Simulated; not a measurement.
## CH2BN: structure from calculated spectroscopic constants

These gas-phase data were calculated for one isomer of CH2BN at B3LYP-D4/def2-TZVP (harmonic, unscaled wavenumbers; equilibrium rotational constants with average atomic masses):

| Item | Value |
| --- | --- |
| rotational constants | 230.5, 11.05, 10.54 GHz |
| all wavenumbers above 1500 cm⁻¹ | 2724, 2626, 2163 |

Candidates:

(1) `B1C=N1`, a singlet
(2) `BC#N`, a singlet
(3) `B[N+]#[C-]`, a singlet

Task: Assign the data to one candidate and say why. Where the bands don't settle it, estimate the moments of inertia from typical bond lengths.

Result: Candidate (3). No mode falls between 2750 and 3290 cm⁻¹, where the C–H stretch of (1) would stand. The rotational constants decide the rest: (2) would give 233.3, 9.714, 9.326 GHz.

The same quantities for all candidates:

|  | rotational constants (GHz) | wavenumbers above 1500 cm⁻¹ | E above the lowest, B3LYP-D4/def2-TZVP (kcal/mol) |
| --- | --- | --- | --- |
| (1) | 40.44, 27.01, 16.2 | 3165, 2787, 1566 | 13.3 |
| (2) | 233.3, 9.714, 9.326 | 2736, 2642, 2303 | 0.0 |
| (3) | 230.5, 11.05, 10.54 | 2724, 2626, 2163 | 1.4 |

Harmonic stretches to hydrogen usually lie a few per cent above observed fundamentals. Programs: an electronic-structure code.

Timing: 6 timed runs behind this (inputs of 5 atoms) took 3.9 to 20 s of wall time each (median 12 s), on 2 threads of Arm Neoverse V1. Launch command: `dft run input.yaml --threads 2 --pin off --max-ram 4350MiB --events-out events.jsonl --progress --plain --runs-dir runs`. The hosts were shared with other jobs. The program was a development build.
